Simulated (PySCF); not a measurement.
PySCF 2.14 calculation with PBE0/pcSseg-1 with gauge-including orbitals and PBE0-D3(BJ)/def2-SVP structure; isolated molecule, a single conformation, fast rotation and ring inversion assumed for equivalent nuclei, relativity neglected.

Chemical shifts δ = σref − σ; 1H (31.27 ppm), 13C (184.41 ppm) against TMS, all at this level. Shifts are as computed. Against solution values, carbons near 30 ppm lie about +2 ppm off and those near 130 ppm about +5 ppm; carbons on Cl a further +5 ppm, Br a further +13 ppm. Of 1211 compounds with measured shifts, 218 miss one by over three times the rms of a fit or turn the order of signals round; such compounds aren't used in these exercises. Carbons bonded to Cl come out too deshielded. Spin–orbit coupling, which shields carbons bonded to Br, is absent.

Problem. Order these molecules by the shift of their most deshielded carbon-bound hydrogen, lowest δ first.
A. C=C(F)Cl
B. C=C=CC(C)=O
C. C#P
D. Brc1ccco1

Solution. C (2.19 ppm, hydrogen on a carbon bonded to P), A (4.98 ppm, hydrogen on a terminal =CH2 carbon), B (5.78 ppm, hydrogen on a terminal carbon of a cumulated C=C=C unit), D (7.41 ppm, hydrogen on an aromatic CH next to the ring oxygen).

Problem. Order these molecules by the shift of their most deshielded carbon, lowest δ first.
A. Brc1ccco1
B. C#P
C. C=C=CC(C)=O

Solution. A (147.9 ppm, aromatic CH next to the ring oxygen), B (168.8 ppm, carbon bonded to P, H), C (231.7 ppm, central carbon of an allene).

Problem. How many 13C and 1H signals does each give (equivalence by symmetry and fast rotation, but not about amide C–N or C=N bonds)? `Brc1ccco1`, `C#P`, `C=C(F)Cl`, `C=C=CC(C)=O`

Solution. Brc1ccco1: 4 C, 3 H; C#P: 1 C, 1 H; C=C(F)Cl: 2 C, 2 H; C=C=CC(C)=O: 5 C, 3 H.

Time and hardware: 4 timed runs behind this (PBE0/pcSseg-1 NMR shielding; inputs of 3 to 12 atoms) took 2.1 to 15 s of wall time each, on one thread of Arm Neoverse V1 (where recorded). Some hosts were shared with other jobs.
